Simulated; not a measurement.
Consider the substitution at a C–O bond: `COC=C(O)O` + H–F → `OC(O)=CF` + CH₃OH.

Program: an electronic-structure code. Geometries: PBE0-D4/def2-TZVP. ΔE: electronic, gas phase. CBS: MP2 limit from def2 TZ/QZ plus the TZ coupled-cluster correction, frozen cores. This one scheme is used for every species. Functionals use def2-TZVPP. Each species was taken in one conformer, which may not be the lowest.

`COC=C(O)O`:

Cartesian coordinates in Å:
```
C -0.126 1.952 -0.281
O -0.619 0.812 0.393
C -0.547 -0.339 -0.364
C 0.145 -1.359 0.143
O 0.775 -1.300 1.333
O 0.279 -2.546 -0.464
H -0.234 2.800 0.395
H 0.928 1.827 -0.554
H -0.704 2.145 -1.193
H -1.087 -0.391 -1.300
H 0.560 -0.434 1.708
H 0.630 -3.168 0.182
```

H–F:

Z-matrix (Å, degrees):
```
F
H 1 0.920
```

`OC(O)=CF`:

Cartesian coordinates in Å:
```
O -0.482 -1.122 0.665
C 0.079 -0.229 -0.175
O 0.752 -0.802 -1.181
C -0.035 1.089 -0.051
F -0.810 1.564 0.959
H -0.912 -0.637 1.379
H 0.994 -1.694 -0.906
H 0.414 1.831 -0.690
```

CH₃OH:

Cartesian coordinates in Å:
```
C 0.211 -0.230 -0.172
O -0.911 0.200 0.564
H 0.093 -1.301 -0.340
H 1.152 -0.072 0.371
H 0.284 0.262 -1.149
H -0.828 1.141 0.726
```

```tsv
level	ΔE (kcal/mol)
ωB97M-V	6.3
MP2/def2-TZVPP	10.0
CCSD(T)/def2-TZVPP	8.1
HF/CBS(def2)	3.8
```

**Question.** What does CCSD(T)/CBS give? (Best estimate.)

**Answer.** The program gave: +8.3 kcal/mol. The listed levels differ from it by -2.0, 1.7, -0.2, -4.5 kcal/mol.

Largest T1 diagnostic among the species: 0.013.

The D4 term adds +1.7 kcal/mol with B3LYP and +1.0 kcal/mol with PBE0; it sums over pairs of atoms, weighted by their polarisabilities, and B3LYP, whose exchange is more repulsive, gets the larger term. In def2-TZVPP, CCSD(T) changes the Hartree–Fock value by +4.2 kcal/mol (the triples alone add +0.7 kcal/mol) and MP2 changes it by +6.1 kcal/mol.

B3LYP here is the variant with VWN-RPA as its local correlation; programs differ in this.

CCSD(T)/CBS has its own doubt, a few kJ/mol and more with outer-core shells, so smaller differences from it don't rank the levels.

Wall times of runs on species here (2 to 12 atoms): PBE0-D4/def2-TZVPP single point (4 runs), 0.15 to 2.4 s each on 2 to 4 threads; B97M-V/def2-TZVPP single point (3 runs), 0.45 to 4.3 s each on 2 threads; wB97M-V/def2-TZVPP single point (4 runs), 0.55 to 9.5 s each on 2 to 4 threads; PBE0-D4/def2-TZVP relaxation (4 runs), 0.76 to 37 s each on 2 to 4 threads; PBE0-D4/def2-TZVP vibrational analysis (3 runs), 1.2 to 64 s each on 2 threads; CCSD(T)/def2-TZVPP single point (4 runs), 0.25 s to 4.4 min each on 2 to 4 threads. They ran on Arm Neoverse V2 or Intel Xeon Platinum 8581C (where recorded). Some hosts were shared, and the program was a development build.
